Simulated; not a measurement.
Species: CH8N3Si, net charge 0, doublet state. It need not be the lowest isomer of its formula. 
Geometry from a B3LYP-D3(BJ)/def2-TZVP optimisation:
SMILES: N[Si](C)([NH])N
```xyz
13

Si    -0.0344    -0.0005     0.0282
C      1.7394    -0.4655    -0.3520
N     -0.5023    -0.8815     1.4789
N     -0.9388    -0.2899    -1.4053
N     -0.3362     1.6198     0.4796
H      2.1413     0.1922    -1.1269
H      2.3672    -0.3638     0.5348
H      1.8248    -1.4956    -0.7073
H     -0.5947    -1.8886     1.3280
H     -1.9076    -0.0187    -1.4630
H     -0.7234    -1.0505    -2.0293
H     -0.3936     1.8825     1.4487
H     -0.2274     2.4038    -0.1401
```
Charge 0, spin multiplicity 2.


Property: enthalpy of formation at 298 K (from the atomisation energy, B3LYP-D3(BJ)/def2-TZVP harmonic zero-point and thermal terms from the program, and the atoms' enthalpies of formation in the G2/97 table, which holds older values for B and Si; no spin-orbit terms, and no core term in the frozen-core levels), in kcal/mol. Valence correlation only, unless marked. Open shells are spin-unrestricted. Spin-orbit coupling is left out. Non-relativistic. The coupled-cluster limit lacks core correlation, which all-electron functionals hold. Basis-set limits of correlation are two-point, X^-3; Hartree-Fock from the larger set. [CCSD(T)-MP2]/basis is that difference in the basis named.

```
level                         program  enthalpy of formation at 298 K (kcal/mol)
---------------------  --------------  -----------------------------------------
PBE/def2-TZVPD                unnamed                                      -33.4
PBE-D3(BJ)/def2-TZVPD  unnamed + dftd3                                      -39.9
```

Question: Estimate the value at RI-MP2/CBS(cc-pV(T+d)Z,cc-pV(Q+d)Z)+[CCSD(T)-MP2]/cc-pV(T+d)Z as computed with an electronic-structure code.

Answer: -19.7 kcal/mol, so PBE-D3(BJ)/def2-TZVPD differs from it by -20.2 kcal/mol.
